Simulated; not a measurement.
# Molecular dynamics of CH7FSi

input.yaml

```yaml
crystal:
  periodic: [false, false, false]
  atoms:
    - { symbol: Si, position_ang: [-0.211604, 0.127322, 0.025907] }
    - { symbol: C, position_ang: [-0.057192, 0.003465, 2.182621] }
    - { symbol: H, position_ang: [-0.747564, -0.097409, 3.053021] }
    - { symbol: H, position_ang: [0.618976, -0.867962, 2.21859] }
    - { symbol: H, position_ang: [0.493944, 0.94811, 2.330287] }
    - { symbol: H, position_ang: [1.302476, 0.229586, 0.063568] }
    - { symbol: H, position_ang: [-0.627635, 1.43718, -0.564263] }
    - { symbol: H, position_ang: [-0.448455, -1.142183, -0.72885] }
    - { symbol: F, position_ang: [-2.10933, -0.047342, 0.67926] }
    - { symbol: H, position_ang: [-1.202816, -0.038465, 1.563061] }
basis:
  gaussian: { orbitals: def2-SVPD }
hamiltonian:
  xc: pbe
  dispersion: d4
md:
  timestep: 0.5
  n_steps: 200
  ensemble: nve
  temperature: 100.0
  initial_velocities: maxwell_boltzmann
  seed: 2366
```

Run as:

```bash
$ dft run input.yaml --threads 4 --pin off --max-ram 5120MiB --backend cpu --events-out ev --progress --plain --runs-dir out
```

It starts at the highest image of a converged band. Of that band: Neighbouring images differ by up to 1.4 eV, so the band resolves the path poorly. A vibrational analysis at the climbing image gives one clearly imaginary mode, 797i cm⁻¹: a first-order saddle point.

Output, in part (step lines, the closing report, with atoms numbered from 0):

```
md step     0: t =     0.00 fs  T =   100.0 K  F+E_penalty+E_count = -11730.78992783 eV  E_kin = 0.103408 eV  conserved = -11730.68651983 eV  (26 SCF iters)
md step     1: t =     0.50 fs  T =    95.3 K  F+E_penalty+E_count = -11730.78492175 eV  E_kin = 0.098510 eV  conserved = -11730.68641136 eV  (31 SCF iters)
md step     2: t =     1.00 fs  T =    82.5 K  F+E_penalty+E_count = -11730.77145501 eV  E_kin = 0.085298 eV  conserved = -11730.68615676 eV  (31 SCF iters)
md step     3: t =     1.50 fs  T =    65.4 K  F+E_penalty+E_count = -11730.75348008 eV  E_kin = 0.067646 eV  conserved = -11730.68583371 eV  (31 SCF iters)
md step     4: t =     2.00 fs  T =    48.8 K  F+E_penalty+E_count = -11730.73604025 eV  E_kin = 0.050500 eV  conserved = -11730.68554025 eV  (31 SCF iters)
md step     5: t =     2.50 fs  T =    37.1 K  F+E_penalty+E_count = -11730.72373289 eV  E_kin = 0.038370 eV  conserved = -11730.68536331 eV  (31 SCF iters)
md step     6: t =     3.00 fs  T =    32.9 K  F+E_penalty+E_count = -11730.71933717 eV  E_kin = 0.033987 eV  conserved = -11730.68535017 eV  (31 SCF iters)
md step     7: t =     3.50 fs  T =    36.3 K  F+E_penalty+E_count = -11730.72307510 eV  E_kin = 0.037585 eV  conserved = -11730.68549050 eV  (31 SCF iters)
[... lines left out ...]
Total energy: -11732.94849186 eV, -431.1779041976 hartree
Atom 0 at    -0.700729     0.149111    -0.989031 Å, force     0.214976     0.545812    -1.372196 eV/Å
Atom 1 at     0.491284    -0.126801     4.748739 Å, force     0.582812    -0.433651     1.397170 eV/Å
Atom 2 at     1.216540    -0.219707     5.609947 Å, force    -0.557000    -0.045058    -0.537336 eV/Å
Atom 3 at     0.672536    -0.903734     4.019920 Å, force     0.053230    -0.753571    -0.413554 eV/Å
Atom 4 at     0.674565     0.803845     4.264876 Å, force     0.221041     1.367443    -0.609829 eV/Å
Atom 5 at     0.656274     0.388296    -0.407721 Å, force     0.054604    -0.058458    -0.038111 eV/Å
Atom 6 at    -1.251201     1.328425    -1.764713 Å, force     0.460887    -0.134358    -0.096208 eV/Å
Atom 7 at    -0.864096    -1.114925    -1.761771 Å, force     0.334725    -0.119106    -0.181907 eV/Å
Atom 8 at    -1.795284     0.020238     0.178998 Å, force    -1.062159    -0.234501     1.699040 eV/Å
Atom 9 at    -0.542109    -0.141938     5.104909 Å, force    -0.303117    -0.134552     0.152930 eV/Å
Dipole moment:     0.249226     0.016406    -0.205334 e Å
```

The steps, from the saved trajectory:

```
time (fs)  T (K)  potential energy less start (eV)  conserved less start (meV/atom)
      0.0    100                             0.000                             0.00
      3.0     33                             0.071                             0.12
      6.0     69                             0.032                             0.02
      9.0     31                             0.073                             0.10
     12.0     61                             0.041                             0.05
     15.0     65                             0.037                             0.06
     18.0     70                             0.031                             0.07
     21.0    116                            -0.016                             0.04
     24.0    148                            -0.049                             0.10
     27.0    244                            -0.148                             0.05
     30.0    330                            -0.237                             0.10
     33.0    509                            -0.423                             0.03
     36.0    679                            -0.598                             0.08
     39.0    936                            -0.864                             0.05
     42.0   1168                            -1.104                             0.07
     45.0   1393                            -1.336                             0.06
     48.0   1583                            -1.533                             0.03
     51.0   1730                            -1.685                             0.08
     54.0   1969                            -1.933                             0.00
     57.0   2105                            -2.073                             0.08
     60.0   2232                            -2.204                             0.00
     63.0   2193                            -2.164                             0.08
     66.0   2163                            -2.133                             0.03
     69.0   2104                            -2.072                             0.06
     72.0   2070                            -2.037                             0.08
     75.0   2119                            -2.087                             0.04
     78.0   2142                            -2.111                             0.10
     81.0   2245                            -2.218                             0.01
     84.0   2254                            -2.226                             0.09
     87.0   2277                            -2.252                            -0.01
     90.0   2147                            -2.116                             0.09
     93.0   2081                            -2.048                             0.05
     96.0   2052                            -2.017                             0.10
     99.0   2173                            -2.143                             0.04
```

The run went to its last step. The conserved energy stayed within 0.14 meV per atom of its start (net change 0.092 meV per atom), so the integration is sound. The kinetic energy rose, since the run started high on the potential surface and went downhill. It ends in pieces (CH4 + FH3Si), so much of that is their flight and rotation, not heat. A run of 0.1 ps of so small a system gives no equilibrium averages. The orbitals stay closed-shell, which can raise the energy where a bond breaks towards radicals; this wasn't checked here.

Between its relaxed ends the band would form Si1–F9, C2–H10 and break Si1–C2, F9–H10. These pairs go: Si1–F9 2.01 → 1.61 Å, C2–H10 1.30 → 1.09 Å, Si1–C2 2.17 → 5.87 Å, F9–H10 1.27 → 5.09 Å. In the last frame they stand as after the step (other bonds may differ from the relaxed reactants and products). It ends as CH4 + FH3Si. Pairs count as bonded within 1.25 times the sum of covalent radii (0.12 Å more for H–H).

Last frame:

```xyz
10
Properties=species:S:1:pos:R:3
Si -0.701 0.149 -0.989
C 0.491 -0.127 4.749
H 1.216 -0.220 5.610
H 0.672 -0.904 4.020
H 0.675 0.804 4.265
H 0.656 0.388 -0.408
H -1.251 1.328 -1.765
H -0.864 -1.115 -1.762
F -1.795 0.020 0.179
H -0.542 -0.142 5.105
```

Time of the run: 3.1 min on 4 threads of Arm Neoverse V1, on a shared host, peak memory 0.14 GiB.
